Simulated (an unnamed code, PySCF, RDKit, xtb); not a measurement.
# Solving CH7AlN+, step by step, part 2 of 2

Only the formula CH7AlN+ is given (charge +1). Aim: find the structure of lowest free energy at 298.15 K, then its properties.

xtb, the unnamed code and PySCF; isolated molecules. Earlier steps stand in the parts before.

## Step 13: Density, orbitals and dipole (PBE0/def2-TZVPD)

The input, input.yaml:

```yaml
basis:
  gaussian:
    orbitals: def2-TZVPD
crystal:
  periodic: [false, false, false]
  atoms:
    - {symbol: C, position_ang: [0.228551, -0.371342, -1.819024]}
    - {symbol: Al, position_ang: [-0.962499, 0.624705, -0.687955]}
    - {symbol: "N", position_ang: [-1.761907, 2.205752, -1.664708]}
    - {symbol: H, position_ang: [0.661159, -1.230729, -1.282240]}
    - {symbol: H, position_ang: [-0.291886, -0.761462, -2.711587]}
    - {symbol: H, position_ang: [1.064580, 0.254649, -2.178027]}
    - {symbol: H, position_ang: [-1.565538, 0.674367, 0.751819]}
    - {symbol: H, position_ang: [-2.791396, 2.172249, -1.682674]}
    - {symbol: H, position_ang: [-1.458660, 2.299994, -2.643024]}
    - {symbol: H, position_ang: [-1.538111, 3.100353, -1.205394]}
total_charge: 1
hamiltonian:
  xc: {name: PBE0}
output: {forces: true, orbitals: {seedname: orbitals}}
```

On the command line:

```
$ dft run input.yaml --threads 1 --pin off --max-ram 2610MiB --events-out events.jsonl --progress --plain --runs-dir runs
```

What it wrote, cut to the lines that bear on the results:

```text
Warning: RAYON_NUM_THREADS=1 ignored (pool sized by the plan → 1); use --threads N
Functional definition: PBE0
  name "PBE0"
[...]
1004 factors; their error is unknown
[...]
mean field -9227.43690050 eV, -339.1020515118 hartree, gradient 6.5e-5 eV, S^2 0.000000; 0 other end points of the search recorded, 0 dependent functions left out
[...]
reference -9227.43693520 eV, -339.1020527873 hartree; 16, 16 occupied and 164, 164 virtual orbitals, 1004 factors
[...]
Atom 5 at     1.064580     0.254649    -2.178027 Å, force    -0.229184    -0.166137     0.099820 eV/Å
Atom 6 at    -1.565538     0.674367     0.751819 Å, force    -0.009827     0.001199     0.022241 eV/Å
Atom 7 at    -2.791396     2.172249    -1.682674 Å, force     0.346546    -0.008769     0.013439 eV/Å
Atom 8 at    -1.458660     2.299994    -2.643024 Å, force    -0.085292    -0.057092     0.333840 eV/Å
Atom 9 at    -1.538111     3.100353    -1.205394 Å, force    -0.061551    -0.310803    -0.141801 eV/Å
Dipole moment:    -0.436762     0.699073    -0.220216 e Å
```

Run time: 5.7 s. Hardware: 1 thread of AMD EPYC 7R43 (Zen 3), shared host.

## Step 14: Frequencies after a tight-binding relaxation (GFN2-xTB)

The input, start.xyz:

```xyz
10
c999a
C      0.228551    -0.371342    -1.819024
Al    -0.962499     0.624705    -0.687955
N     -1.761907     2.205752    -1.664708
H      0.661159    -1.230729    -1.282240
H     -0.291886    -0.761462    -2.711587
H      1.064580     0.254649    -2.178027
H     -1.565538     0.674367     0.751819
H     -2.791396     2.172249    -1.682674
H     -1.458660     2.299994    -2.643024
H     -1.538111     3.100353    -1.205394
```

On the command line:

```
$ xtb start.xyz --gfn 2 --ohess tight --chrg 1
```

What it wrote, cut to the lines that bear on the results:

```text
[...]
         ::                     SUMMARY                     ::
         :::::::::::::::::::::::::::::::::::::::::::::::::::::
         :: total energy              -9.276261594473 Eh    ::
         :: gradient norm              0.000133738499 Eh/a0 ::
         :: HOMO-LUMO gap              4.104134944876 eV    ::
         ::.................................................::
         :: SCC energy                -9.396097572901 Eh    ::
         :: -> isotropic ES            0.120714329635 Eh    ::
         :: -> anisotropic ES         -0.012215535138 Eh    ::
         :: -> anisotropic XC         -0.005534805411 Eh    ::
         :: -> dispersion             -0.002736140134 Eh    ::
         :: repulsion energy           0.119835978428 Eh    ::
         :: add. restraining           0.000000000000 Eh    ::
         :: total charge               1.000000000000 e     ::
         :::::::::::::::::::::::::::::::::::::::::::::::::::::
[...]
          | TOTAL ENERGY               -9.276261594471 Eh   |
          | TOTAL ENTHALPY             -9.193010290648 Eh   |
          | TOTAL FREE ENERGY          -9.230517452923 Eh   |
          | GRADIENT NORM               0.000133753037 Eh/α |
[...]
```

## Step 15: Electronic excitations (TD-CAM-B3LYP/def2-SVPD)

An in-house driver calls PySCF's response routines at TD-CAM-B3LYP/def2-SVPD; it has no typed input.

What it wrote:

```text
coarse grid: 8112 points
cycle   1  E = -339.0186607729  dE =  1.390e-01  |g| = 3.129e-01  |ddm| = 3.490e+00
cycle   2  E = -339.0365878146  dE = -1.793e-02  |g| = 2.277e-01  |ddm| = 7.685e-01
cycle   3  E = -339.0503477235  dE = -1.376e-02  |g| = 4.069e-02  |ddm| = 3.193e-01
cycle   4  E = -339.0508147158  dE = -4.670e-04  |g| = 5.976e-03  |ddm| = 1.046e-01
cycle   5  E = -339.0508261353  dE = -1.142e-05  |g| = 1.699e-03  |ddm| = 1.698e-02
cycle   6  E = -339.0508267632  dE = -6.279e-07  |g| = 9.198e-04  |ddm| = 3.066e-03
final grid: 71696 points
cycle   7  E = -339.0965191084  dE = -1.556e-05  |g| = 4.063e-03  |ddm| = 3.445e-02
cycle   8  E = -339.0965188563  dE =  2.521e-07  |g| = 4.300e-03  |ddm| = 7.633e-03
cycle   9  E = -339.0965226952  dE = -3.839e-06  |g| = 1.264e-04  |ddm| = 3.420e-03
cycle  10  E = -339.0965226974  dE = -2.237e-09  |g| = 1.056e-04  |ddm| = 3.085e-04
cycle  11  E = -339.0965227002  dE = -2.816e-09  |g| = 7.065e-06  |ddm| = 1.078e-04
cycle  12  E = -339.0965227003  dE = -2.103e-11  |g| = 1.480e-06  |ddm| = 2.122e-05
converged SCF energy = -339.0965227003

Static polarisability (au): isotropic 43.197, principal 36.907 42.764 49.919

Singlet excitations
state   eV       nm        f      main configurations
  1   5.7167    216.9   0.00005   H->L 0.99
  2   7.4351    166.8   0.03607   H->L+1 0.93
  3   7.5722    163.7   0.07170   H-1->L 0.98
  4   8.2054    151.1   0.21224   H->L+2 0.80, H-2->L 0.12
  5   8.5224    145.5   0.01367   H-3->L 0.97
  6   8.7521    141.7   0.16389   H-2->L 0.80, H->L+2 0.09
  7   8.9796    138.1   0.18400   H-1->L+1 0.87
  8   9.3074    133.2   0.10288   H->L+3 0.80

Triplet excitations (Tamm-Dancoff, eV): 5.2836 6.6140 6.6958
```

The roots found:

```csv
excited state,energy (eV),strength
1,5.717,0.0001
2,7.435,0.0361
3,7.572,0.0717
4,8.205,0.2122
5,8.522,0.0137
6,8.752,0.1639
7,8.980,0.1840
8,9.307,0.1029
```

## Step 16: NMR shieldings (GIAO PBE0/pcSseg-1)

An in-house driver calls PySCF's response routines at GIAO PBE0/pcSseg-1; it has no typed input.

What it wrote:

```text
coarse grid: 8112 points
cycle   1  E = -338.9810277673  dE =  1.354e-01  |g| = 3.793e-01  |ddm| = 2.547e+00
cycle   2  E = -338.9755092345  dE =  5.519e-03  |g| = 4.131e-01  |ddm| = 7.173e-01
cycle   3  E = -339.0211392405  dE = -4.563e-02  |g| = 3.682e-02  |ddm| = 3.678e-01
cycle   4  E = -339.0215190494  dE = -3.798e-04  |g| = 1.021e-02  |ddm| = 4.508e-02
cycle   5  E = -339.0215372664  dE = -1.822e-05  |g| = 3.284e-03  |ddm| = 8.836e-03
cycle   6  E = -339.0215394345  dE = -2.168e-06  |g| = 1.092e-03  |ddm| = 2.698e-03
final grid: 71696 points
cycle   7  E = -339.0334281012  dE = -1.221e-05  |g| = 7.884e-03  |ddm| = 1.185e-02
cycle   8  E = -339.0334201941  dE =  7.907e-06  |g| = 1.005e-02  |ddm| = 1.027e-02
cycle   9  E = -339.0334417170  dE = -2.152e-05  |g| = 2.552e-04  |ddm| = 5.622e-03
cycle  10  E = -339.0334417263  dE = -9.355e-09  |g| = 1.186e-04  |ddm| = 2.442e-04
cycle  11  E = -339.0334417294  dE = -3.080e-09  |g| = 3.447e-05  |ddm| = 9.975e-05
cycle  12  E = -339.0334417297  dE = -2.727e-10  |g| = 2.197e-06  |ddm| = 3.086e-05
converged SCF energy = -339.0334417297

GIAO shielding tensors (ppm)
atom      isotropic    diamagn.    paramagn.     s11        s22        s33       span
  0 C      191.206     253.971     -62.765    178.622    194.993    200.004     21.381
  1 Al     309.550     796.627    -487.077     75.959    306.209    546.480    470.521
  2 N      229.274     317.553     -88.279    220.860    231.483    235.478     14.618
  3 H       30.038      30.407      -0.369     25.619     26.535     37.961     12.342
  4 H       30.562      28.110       2.452     26.113     27.554     38.018     11.905
  5 H       30.562      29.514       1.048     26.114     27.554     38.017     11.903
  6 H       25.832      28.931      -3.099     22.575     23.451     31.470      8.895
  7 H       28.137      24.979       3.157     22.634     22.993     38.783     16.149
  8 H       27.991      25.999       1.991     21.942     24.208     37.822     15.879
  9 H       28.147      26.793       1.354     22.638     23.021     38.782     16.144
```

Isotropic shieldings, averaged over atoms that the bond graph makes equivalent (absolute, not shifts):

```
      atoms  shielding (ppm)
         C1            191.2
        Al2            309.5
         N3            229.3
 H4, H5, H6            30.39
         H7            25.83
H8, H9, H10            28.09
```

## Step 17: One electron fewer at the same geometry (PBE0/def2-TZVPD)

Edit input.yaml of step 13 so:

```diff
@@ -1,4 +1 @@
-basis:
-  gaussian:
-    orbitals: def2-TZVPD
 crystal:
@@ -16,5 +13,10 @@
     - {symbol: H, position_ang: [-1.538111, 3.100353, -1.205394]}
-total_charge: 1
+basis:
+  gaussian:
+    orbitals: def2-TZVPD
+total_charge: 2
+magnetization:
+  spin_polarized: true
+  initial_magnetization: 1
 hamiltonian:
-  xc: {name: PBE0}
-output: {forces: true, orbitals: {seedname: orbitals}}
+  xc: pbe0
```

On the command line:

```
$ dft run input.yaml --threads 1 --pin off --max-ram 2610MiB --events-out events.jsonl --progress --plain --runs-dir runs
```

What it wrote, cut to the lines that bear on the results:

```text
Warning: RAYON_NUM_THREADS=1 ignored (pool sized by the plan → 1); use --threads N
[... 2 set-up lines as earlier in the session ...]
[...]
1004 factors; their error is unknown
[...]
mean field -9211.83878408 eV, -338.5288313063 hartree, gradient 1.0e-5 eV, S^2 0.766467; 0 other end points of the search recorded, 0 dependent functions left out
reference -9211.83881595 eV, -338.5288324776 hartree; 16, 15 occupied and 164, 165 virtual orbitals, 1004 factors
Total energy: -9211.83881595 eV, -338.5288324776 hartree
```

Wall time 9.9 s (1 thread of AMD EPYC 7R43 (Zen 3), shared host).

Difference from the parent: 15.60 eV.

## Step 18: One electron more at the same geometry (PBE0/def2-TZVPD)

The input, input.yaml:

```yaml
crystal:
  periodic: [false, false, false]
  atoms:
    - symbol: C
      position_ang: [0.228551, -0.371342, -1.819024]
    - symbol: Al
      position_ang: [-0.962499, 0.624705, -0.687955]
    - symbol: "N"
      position_ang: [-1.761907, 2.205752, -1.664708]
    - symbol: H
      position_ang: [0.661159, -1.230729, -1.282240]
    - symbol: H
      position_ang: [-0.291886, -0.761462, -2.711587]
    - symbol: H
      position_ang: [1.064580, 0.254649, -2.178027]
    - symbol: H
      position_ang: [-1.565538, 0.674367, 0.751819]
    - symbol: H
      position_ang: [-2.791396, 2.172249, -1.682674]
    - symbol: H
      position_ang: [-1.458660, 2.299994, -2.643024]
    - symbol: H
      position_ang: [-1.538111, 3.100353, -1.205394]
basis:
  gaussian: {orbitals: def2-TZVPD}
magnetization: {spin_polarized: true, initial_magnetization: 1}
hamiltonian: {xc: pbe0}
scf: {lower_state_search: off}
```

On the command line:

```
$ dft run input.yaml --threads 1 --pin off --max-ram 2610MiB --events-out events.jsonl --progress --plain --runs-dir runs
```

What it wrote, cut to the lines that bear on the results:

```text
Warning: RAYON_NUM_THREADS=1 ignored (pool sized by the plan → 1); use --threads N
[... 2 set-up lines as earlier in the session ...]
[...]
1004 factors; their error is unknown
[...]
mean field -9231.88045237 eV, -339.2653490313 hartree, gradient 2.0e-6 eV, S^2 0.757036; 0 other end points of the search recorded, 0 dependent functions left out
reference -9231.88049453 eV, -339.2653505808 hartree; 17, 16 occupied and 163, 164 virtual orbitals, 1004 factors
Total energy: -9231.88049453 eV, -339.2653505808 hartree
Checks for a lower state left out: stability, starts, cluster_reference, orbital_swaps, neighbouring_geometries, increment
```

It took 8.4 s on 1 thread of AMD EPYC 7R43 (Zen 3), shared host.

Parent less the species with the added electron: 4.44 eV.

## Step 19: The triplet at the same geometry (PBE0/def2-TZVPD)

The input, input.yaml:

```yaml
crystal:
  periodic: [false, false, false]
  atoms:
    - {symbol: C, position_ang: [0.228551, -0.371342, -1.819024]}
    - {symbol: Al, position_ang: [-0.962499, 0.624705, -0.687955]}
    - {symbol: N, position_ang: [-1.761907, 2.205752, -1.664708]}
    - {symbol: H, position_ang: [0.661159, -1.230729, -1.282240]}
    - {symbol: H, position_ang: [-0.291886, -0.761462, -2.711587]}
    - {symbol: H, position_ang: [1.064580, 0.254649, -2.178027]}
    - {symbol: H, position_ang: [-1.565538, 0.674367, 0.751819]}
    - {symbol: H, position_ang: [-2.791396, 2.172249, -1.682674]}
    - {symbol: H, position_ang: [-1.458660, 2.299994, -2.643024]}
    - {symbol: H, position_ang: [-1.538111, 3.100353, -1.205394]}
basis:
  gaussian:
    orbitals: def2-TZVPD
hamiltonian:
  xc: {name: PBE0}
magnetization:
  spin_polarized: true
  initial_magnetization: 2
total_charge: 1
```

On the command line:

```
$ dft run input.yaml --threads 1 --pin off --max-ram 2610MiB --events-out events.jsonl --progress --plain --runs-dir runs
```

What it wrote, cut to the lines that bear on the results:

```text
Warning: RAYON_NUM_THREADS=1 ignored (pool sized by the plan → 1); use --threads N
[... 2 set-up lines as earlier in the session ...]
[...]
1004 factors; their error is unknown
[...]
mean field -9222.22169316 eV, -338.9103961772 hartree, gradient 3.2e-5 eV, S^2 2.008251; 4 other end points of the search recorded, 0 dependent functions left out
reference -9222.22173085 eV, -338.9103975624 hartree; 17, 15 occupied and 163, 165 virtual orbitals, 1004 factors
Total energy: -9222.22173085 eV, -338.9103975624 hartree
```

It took 12 s on 1 thread of AMD EPYC 7R43 (Zen 3), shared host.

It lies 5.22 eV above the singlet.

## Step 20: Stability of the closed-shell solution (PBE0/def2-SVP)

The input, calc.py:

```python
from pyscf import gto, dft

system = gto.M(
    atom=[
    ('C', (0.228551, -0.371342, -1.819024)),
    ('Al', (-0.962499, 0.624705, -0.687955)),
    ('N', (-1.761907, 2.205752, -1.664708)),
    ('H', (0.661159, -1.230729, -1.282240)),
    ('H', (-0.291886, -0.761462, -2.711587)),
    ('H', (1.064580, 0.254649, -2.178027)),
    ('H', (-1.565538, 0.674367, 0.751819)),
    ('H', (-2.791396, 2.172249, -1.682674)),
    ('H', (-1.458660, 2.299994, -2.643024)),
    ('H', (-1.538111, 3.100353, -1.205394)),
],
    spin=0,
    max_memory=1860,
    verbose=3,
    charge=1,
    basis='def2-svp',
)

calc0 = dft.RKS(system, xc='pbe0')
calc0 = calc0.density_fit(auxbasis='def2-universal-jkfit')
calc0.max_cycle = 100
calc0.grids.level = 3
calc0.kernel()
if not calc0.converged:
    calc0 = calc0.newton().run(calc0.mo_coeff, calc0.mo_occ)

energy = calc0.e_tot
print(f'total energy: {energy:.8f} hartree')
mo_i, mo_e, stable_i, stable_e = calc0.stability(internal=True, external=True, return_status=True)
print('stable: internal', stable_i, 'external', stable_e)
```

On the command line:

```
$ OMP_NUM_THREADS=1 python calc.py
```

What it wrote:

```text
converged SCF energy = -338.909060715085
total energy: -338.90906072 hartree
<class 'pyscf.df.df_jk.DFRKS'> wavefunction is stable in the internal stability analysis
<class 'pyscf.df.df_jk.DFRKS'> wavefunction is stable in the real -> complex stability analysis
<class 'pyscf.df.df_jk.DFRKS'> wavefunction is stable in the RHF/RKS -> UHF/UKS stability analysis
stable: internal True external True
```

## Step 21: Outcome

What follows sums up all 2 parts.

| quantity | value |
| --- | --- |
| lowest structure found | [CH3][AlH][NH3+], singlet, Cs |
| next finalist | C[NH2+][AlH2], singlet, 19.8 kcal/mol higher in G |
| share at equilibrium, among the finalists | 100.0 % |
| funnel | 4 starts, 4 minima at GFN2-xTB, 7 screening runs, 3 relaxed, 3 ranked |
| harmonic wavenumbers, lowest and highest (B3LYP-D3(BJ)/def2-SVP) | 56 and 3499 cm⁻¹ |
| rotational constants, same geometry | 0.5809, 0.1745, 0.1408 cm⁻¹ |
| HOMO energy (PBE0/def2-TZVPD) | -13.28 eV |
| LUMO energy (PBE0/def2-TZVPD) | -6.06 eV |
| HOMO–LUMO gap (PBE0/def2-TZVPD) | 7.22 eV |
| lowest excitation (TD-CAM-B3LYP/def2-SVPD) | 5.72 eV (f = 0.000) |
| strongest of the states computed, same level | 8.21 eV (f = 0.212) |
| lowest triplet excitation, same level, Tamm-Dancoff | 5.28 eV |
| vertical ionisation energy | 15.60 eV |
| vertical recombination energy (electron added) | 4.44 eV |
| vertical triplet less singlet | +5.22 eV |

In words: `[CH3][AlH][NH3+]` comes out lowest. The margin of 19.8 kcal/mol over the next finalist is beyond the usual error of the last level; it says nothing of structures that weren't ranked. GFN2-xTB, HF/STO-3G, r2SCAN-D4/def2-SVP, B3LYP-D3(BJ)/def2-SVP, HF/def2-TZVP and MP2/def2-TZVP already put its bonding pattern lowest among the structures in one piece. Lowest found is not proven lowest: the search is finite, and each finalist counts with one conformer. Patterns outside the rules of the enumeration were met only by chance.
